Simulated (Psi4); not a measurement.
**CH2N (SMILES C=[N]): UCCSD(T)/6-31G(d) (spherical functions, sweep point 5)**

Aim: the vertical electron affinity of CH2N at UCCSD(T)/6-31G* (spherical functions, sweep point 5), from 2 runs. 

The results are computed with Psi4 1.11.

4 further runs of the same task are left out: 4 set aside as unsound or not needed.

## (1) The molecule

CH2N has 4 atoms, charge 0, and is taken as a doublet. SMILES: `C=[N]`. The coordinates come from a PBE0-D4/def2-TZVP relaxation.

Bond lengths: C1–N2 1.237 Å, C1–H3 1.099 Å, C1–H4 1.099 Å. Angles: N2–C1–H3 121.4°, N2–C1–H4 121.4°, H3–C1–H4 117.1°.

## (2) A single-point energy at UCCSD(T)/6-31G(d) (spherical functions, sweep point 5)

Input file job.inp:

```
memory 1600 mb

molecule {
  0 2
  C     -0.013600    -0.011010    -0.014470
  N      0.727340     0.588370     0.773760
  H     -0.870960     0.487800    -0.486820
  H      0.157230    -1.065160    -0.272460
  symmetry c1
}

set globals {
  basis           6-31G*
  reference       uhf
  puream          true
  scf_type        pk
  num_frozen_docc 2
  d_convergence   1e-06
  e_convergence   1e-06
  maxiter         100
}

energy("ccsd(t)")
print_variables()
```

Run with:

```
$ psi4 -i job.inp -o job.out -n 1
```

job.out:

```text
[...]
  Running in c1 symmetry.
[...]
  Nuclear repulsion =   27.668170221788053
[...]
  Multiplicity = 2
[...]
  Nalpha       = 8
  Nbeta        = 7
[...]
    Number of basis functions: 32
[...]
   @UHF iter   1:   -93.34756830814740   -7.89774e-01   9.34479e-03 DIIS/ADIIS
[...]
   @UHF iter  15:   -93.43071375297954   -9.94832e-09   9.27978e-08 DIIS
[...]
   @S^2 Observed:                9.387985167E-01
[...]
    Orbital Energies [Eh]
    ---------------------
    Alpha Occupied:
       1A    -15.613442     2A    -11.267563     3A     -1.256945
       4A     -0.816232     5A     -0.684928     6A     -0.582389
       7A     -0.507544     8A     -0.446524
    Alpha Virtual:
       9A      0.169029    10A      0.254862    11A      0.332056
      12A      0.405314    13A      0.783563    14A      0.824019
      15A      0.833726    16A      0.866303    17A      0.993001
      18A      1.023193    19A      1.034889    20A      1.096482
      21A      1.158676    22A      1.482729    23A      1.767613
      24A      1.773291    25A      1.892209    26A      2.120938
[...]
  @UHF Final Energy:   -93.43071375297954
   => Energetics <=
    Nuclear Repulsion Energy =             27.6681702217880527
    One-Electron Energy =                -180.6246639165980525
    Two-Electron Energy =                  59.5257799418304643
    Total Energy =                        -93.4307137529795426
  UHF NO Occupations:
  HONO-2 :    6  A 1.9968892
  HONO-1 :    7  A 1.9096838
[...]
 Multipole Moments:
 ------------------------------------------------------------------------------------
     Multipole            Electronic (a.u.)      Nuclear  (a.u.)        Total (a.u.)
 ------------------------------------------------------------------------------------
 L = 1.  Multiply by 2.5417464519 to convert [e a0] to [Debye]
 Dipole X            :          0.7219863           -1.2927458           -0.5707594
 Dipole Y            :          0.5840224           -1.0457387           -0.4617163
 Dipole Z            :          0.7680586           -1.3752480           -0.6071895
 Magnitude           :                                                    0.9526948
[...]
      * MP2 total energy                      =  -93.666224040458317
[...]
      * CCSD total energy                     =  -93.702042077279998
[...]
      * CCSD(T) total energy                     =  -93.710625363147997
[...]
```

It took 4.5 s on 1 thread of Intel Xeon at 2.70GHz, shared host; peak memory 0.2 GiB.

## (3) The singlet anion

Input file job.inp:

```
memory 1600 mb

molecule {
  -1 1
  C     -0.013600    -0.011010    -0.014470
  N      0.727340     0.588370     0.773760
  H     -0.870960     0.487800    -0.486820
  H      0.157230    -1.065160    -0.272460
  units angstrom
  symmetry c1
}

set globals {
  basis 6-31G*
  puream true
  scf_type pk
  num_frozen_docc 2
  d_convergence 1e-06
  e_convergence 1e-06
}

result, w = energy("ccsd(t)", return_wfn=True)
print_variables()
```

Run with:

```
$ psi4 -n 1 job.inp job.out
```

job.out:

```text
[...]
  Running in c1 symmetry.
[...]
  Nuclear repulsion =   27.668170221788053
[...]
  Multiplicity = 1
[...]
  Nalpha       = 8
  Nbeta        = 8
[...]
    Number of basis functions: 32
[...]
   @RHF iter   1:   -93.20484147137971   -6.47048e-01   1.66972e-02 ADIIS/DIIS
[...]
   @RHF iter   9:   -93.36167366754532   -1.66217e-09   2.01813e-07 DIIS
[...]
    Orbital Energies [Eh]
    ---------------------
    Doubly Occupied:
       1A    -15.201217     2A    -10.958996     3A     -0.846131
       4A     -0.492390     5A     -0.336315     6A     -0.203560
       7A     -0.123265     8A     -0.013383
[...]
  @RHF Final Energy:   -93.36167366754532
   => Energetics <=
    Nuclear Repulsion Energy =             27.6681702217880527
    One-Electron Energy =                -185.7091787854933216
    Two-Electron Energy =                  64.6793348961599577
    Total Energy =                        -93.3616736675453183
[...]
 Multipole Moments:
 ------------------------------------------------------------------------------------
     Multipole            Electronic (a.u.)      Nuclear  (a.u.)        Total (a.u.)
 ------------------------------------------------------------------------------------
 L = 1.  Multiply by 2.5417464519 to convert [e a0] to [Debye]
 Dipole X            :          0.8694065           -1.2927458           -0.4233393
 Dipole Y            :          0.7032659           -1.0457387           -0.3424728
 Dipole Z            :          0.9248838           -1.3752480           -0.4503642
 Magnitude           :                                                    0.7066341
[...]
      * MP2 total energy                      =  -93.644632279361659
[...]
      * CCSD total energy                     =  -93.663987470998279
[...]
      * CCSD(T) total energy                  =  -93.673918844373134
[...]
```

It took 3.9 s on 1 thread of Intel Xeon at 2.70GHz, shared host; peak memory 0.19 GiB.

## (4) Summary of results

At UCCSD(T)/6-31G* (spherical functions, sweep point 5), 2 core orbitals frozen:

| quantity | value |
| --- | --- |
| doublet CH2N: total energy | -93.71063 Eh |
| doublet CH2N: HOMO energy (Hartree–Fock orbitals) (highest over α and β) | -12.15 eV |
| doublet CH2N: LUMO energy (Hartree–Fock orbitals) (lowest over α and β) | 3.63 eV |
| doublet CH2N: correlation energy (2 core orbitals frozen) | -279.9 mEh |
| doublet CH2N: (T) correction | -8.58 mEh |
| doublet CH2N: ⟨S²⟩ of the reference determinant | 0.939 |
| doublet CH2N: T1 diagnostic | 0.061 |
| singlet anion: total energy | -93.67392 Eh |
| singlet anion: HOMO energy (Hartree–Fock orbitals) | -0.36 eV |
| singlet anion: LUMO energy (Hartree–Fock orbitals) | 13.36 eV |
| singlet anion: HOMO–LUMO gap (to an unbound level, set by the basis) | 13.72 eV |
| singlet anion: correlation energy (2 core orbitals frozen) | -312.2 mEh |
| singlet anion: (T) correction | -9.93 mEh |
| singlet anion: T1 diagnostic | 0.018 |
| vertical electron affinity (to the singlet anion) | -0.999 eV |

What this shows: The anion lies 1.00 eV (96.4 kJ/mol) above the neutral: the electron isn't bound at this level, and such a value depends on the basis. Without diffuse functions anions come out too high. ⟨S²⟩ (doublet CH2N) is 0.94 where a pure doublet has 0.75: the reference is spin-contaminated. The T1 diagnostic (doublet CH2N) of 0.061 is above the customary mark for such species, so a single reference may not serve. The triples (doublet CH2N) make up 3.1 % of the correlation energy. The triples (singlet anion) make up 3.2 % of the correlation energy.
